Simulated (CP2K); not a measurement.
**GFN1-xTB run of SiH2 (SMILES [H][Si][H])**

What is the energy difference between two shapes of SiH2 at GFN1-xTB? 

The calculation is run with CP2K 2026.2.

2 further runs of the same task are left out: 1 that didn't finish, 1 set aside as unsound or not needed.

### Step 1. The system as given

The species is SiH2 (3 atoms), meant as a singlet with charge 0. As SMILES, `[H][Si][H]`. The shape is that of a GFN2-xTB optimisation.

Bond lengths: Si1–H2 1.486 Å, Si1–H3 1.485 Å. Angles: H2–Si1–H3 97.1°.

### Step 2. Energy and gradient at GFN1-xTB

File molecule.xyz:

```xyz
3

Si     0.005220    -0.008160    -0.655700
H      1.110230    -0.020010     0.337410
H     -1.115450     0.028170     0.318290
```

File mol.inp:

```
&FORCE_EVAL
   METHOD QUICKSTEP
   &DFT
      CHARGE 0
      MULTIPLICITY 1
      &QS
         METHOD XTB
         EPS_DEFAULT 1.0E-10
         &XTB
            GFN_TYPE TBLITE
            &TBLITE
               METHOD GFN1
            &END TBLITE
            CHECK_ATOMIC_CHARGES F
         &END XTB
      &END QS
      &POISSON
         PERIODIC NONE
         POISSON_SOLVER ANALYTIC
      &END POISSON
      &SCF
         SCF_GUESS ATOMIC
         EPS_SCF 1.0E-06
         MAX_SCF 150
         ADDED_MOS 4
         &DIAGONALIZATION
            ALGORITHM STANDARD
         &END DIAGONALIZATION
         &MIXING
            METHOD DIRECT_P_MIXING
            ALPHA 0.4
         &END MIXING
         &SMEAR ON
            METHOD FERMI_DIRAC
            ELECTRONIC_TEMPERATURE [K] 300
         &END SMEAR
      &END SCF
      &PRINT
         &MOMENTS
            PERIODIC F
            REFERENCE COM
            MAX_MOMENT 1
         &END MOMENTS
         &MO ON
            ENERGIES T
            OCCUPATION_NUMBERS T
            NDIGITS 6
            &EACH
               QS_SCF 0
            &END EACH
            ADD_LAST NUMERIC
         &END MO
         &HIRSHFELD OFF
         &END HIRSHFELD
      &END PRINT
   &END DFT
   &SUBSYS
      &CELL
         ABC [angstrom] 10.2 8 9
         PERIODIC NONE
      &END CELL
      &TOPOLOGY
         COORD_FILE_NAME molecule.xyz
         COORD_FILE_FORMAT XYZ
         &CENTER_COORDINATES
         &END CENTER_COORDINATES
      &END TOPOLOGY
   &END SUBSYS
   &PRINT
      &FORCES ON
      &END FORCES
   &END PRINT
&END FORCE_EVAL
&GLOBAL
   PROJECT mol
   RUN_TYPE ENERGY_FORCE
   PRINT_LEVEL MEDIUM
&END GLOBAL
```

On the command line:

```
$ OMP_NUM_THREADS=1 cp2k.psmp -i mol.inp > mol.out 2>&1
```

Log:

```text
CP2K| version string:                                       CP2K version 2026.2
[...]
 GLOBAL| Method name                                                        CP2K
[...]
 GLOBAL| Run type                                                   ENERGY_FORCE
[...]
                             - Atoms:                                          3
[...]
                             - Spherical basis functions:                     13
[...]
 Number of electrons:                                                          6
[...]
  *** SCF run converged in     8 steps ***
[...]
  Fermi energy:                                                -0.31640148769687
[...]
 TB_DIPOLE| Moment [Debye]          0.00742885      -0.01232975      -0.99157472
 TB_DIPOLE| Derivative [a.u.]       0.00000000       0.00000000       0.00000000
[...]
 ENERGY| Total FORCE_EVAL ( QS ) energy [hartree]             -2.828419087784565
 FORCES| Atomic forces [hartree/bohr]
 FORCES|   Atom     x               y               z               |f|
 FORCES|      1  2.53604825E-04 -2.18261915E-04 -1.73364765E-02   1.73397051E-02
 FORCES|      2 -3.30177901E-03  1.77233848E-04  8.58988290E-03   9.20430577E-03
 FORCES|      3  3.04817419E-03  4.10280676E-05  8.74659363E-03   9.26261028E-03
 FORCES| Sum     6.93889390E-18  4.54009660E-19 -1.73472348E-18
 FORCES| Total atomic force                                       7.16684302E-18
[...]
```

Wall time 1 s (1 thread of Intel Xeon Platinum 8259CL at 2.50GHz (Skylake/Cascade Lake), shared host); peak memory 0.19 GiB.

### Step 3. The distorted shape

File molecule.xyz:

```xyz
3

Si    -0.027493     0.007714    -0.690874
H      1.117931    -0.063863     0.305275
H     -1.023429     0.022542     0.190660
```

File run.inp:

```
&GLOBAL
   PROJECT run
   RUN_TYPE ENERGY_FORCE
   PRINT_LEVEL MEDIUM
&END

&FORCE_EVAL
   METHOD QS
   &DFT
      CHARGE 0
      MULTIPLICITY 1
      # Quickstep
      &QS
         METHOD XTB
         EPS_DEFAULT 1.0E-10
         &XTB
            GFN_TYPE TBLITE
            &TBLITE
               METHOD GFN1
            &END
            CHECK_ATOMIC_CHARGES F
         &END
      &END
      # isolated system
      &POISSON
         PERIODIC NONE
         POISSON_SOLVER ANALYTIC
      &END
      &SCF
         SCF_GUESS ATOMIC
         EPS_SCF 1.0E-06
         MAX_SCF 150
         ADDED_MOS 4
         &DIAGONALIZATION
            ALGORITHM STANDARD
         &END
         &MIXING
            METHOD DIRECT_P_MIXING
            ALPHA 0.4
         &END
         &SMEAR ON
            METHOD FERMI_DIRAC
            ELECTRONIC_TEMPERATURE [K] 300
         &END
      &END
      &PRINT
         &MOMENTS
            PERIODIC F
            REFERENCE COM
            MAX_MOMENT 1
         &END
         &MO ON
            ENERGIES T
            OCCUPATION_NUMBERS T
            NDIGITS 6
            &EACH
               QS_SCF 0
            &END
            ADD_LAST NUMERIC
         &END
         &HIRSHFELD OFF
         &END
      &END
   &END
   &SUBSYS
      &CELL
         ABC [angstrom] 10.1 8.1 9
         PERIODIC NONE
      &END
      &TOPOLOGY
         COORD_FILE_NAME molecule.xyz
         COORD_FILE_FORMAT XYZ
         &CENTER_COORDINATES
         &END
      &END
   &END
   # extra output
   &PRINT
      &FORCES ON
      &END
   &END
&END
```

On the command line:

```
$ OMP_NUM_THREADS=1 cp2k.psmp run.inp > run.out
```

Log:

```text
CP2K| version string:                                       CP2K version 2026.2
[...]
 GLOBAL| Method name                                                        CP2K
[...]
 GLOBAL| Run type                                                   ENERGY_FORCE
[...]
                             - Atoms:                                          3
[...]
                             - Spherical basis functions:                     13
[...]
 Number of electrons:                                                          6
[...]
  *** SCF run converged in     9 steps ***
[...]
  Fermi energy:                                                -0.31845395593094
[...]
 TB_DIPOLE| Moment [Debye]         -0.21874282       0.03241425      -0.88127297
 TB_DIPOLE| Derivative [a.u.]       0.00000000       0.00000000       0.00000000
[...]
 ENERGY| Total FORCE_EVAL ( QS ) energy [hartree]             -2.818255387460586
 FORCES| Atomic forces [hartree/bohr]
 FORCES|   Atom     x               y               z               |f|
 FORCES|      1  5.92630482E-02 -6.99876409E-04 -5.91820166E-02   8.37562523E-02
 FORCES|      2 -9.51934453E-03  2.99248420E-04  2.61891945E-03   9.87756088E-03
 FORCES|      3 -4.97437036E-02  4.00627989E-04  5.65630972E-02   7.53258290E-02
 FORCES| Sum    -2.77555756E-17  6.50521303E-19 -3.46944695E-17
 FORCES| Total atomic force                                       4.44353617E-17
[...]
```

It took 1.3 s on 1 thread of Intel Xeon Platinum 8259CL at 2.50GHz (Skylake/Cascade Lake), shared host; peak memory 0.19 GiB.

### Step 4. Results

Level: GFN1-xTB.

| quantity | value |
| --- | --- |
| first shape: total energy | -2.82842 Eh |
| first shape: dipole moment (from atomic charges alone) | 0.99 D |
| first shape: HOMO energy | -10.12 eV |
| first shape: LUMO energy | -7.68 eV |
| first shape: HOMO–LUMO gap | 2.44 eV |
| first shape: largest force on an atom | 0.892 eV/Å |
| distorted shape: total energy | -2.81826 Eh |
| distorted shape: dipole moment (from atomic charges alone) | 0.91 D |
| distorted shape: HOMO energy | -10.14 eV |
| distorted shape: LUMO energy | -7.73 eV |
| distorted shape: HOMO–LUMO gap | 2.41 eV |
| distorted shape: largest force on an atom | 4.307 eV/Å |
| energy change with the atoms displaced | 0.277 eV |

**Reading.** With the atoms displaced the energy rises by 0.28 eV (26.7 kJ/mol). The first shape isn't relaxed at this level, so the change isn't measured from a minimum. The largest force (first shape) is 0.89 eV/Å: the shape isn't a stationary point for this species at this level. The dipole (first shape) comes from point charges on the atoms alone, without atomic dipoles, so it is partial. The dipole (distorted shape) comes from point charges on the atoms alone, without atomic dipoles, so it is partial.
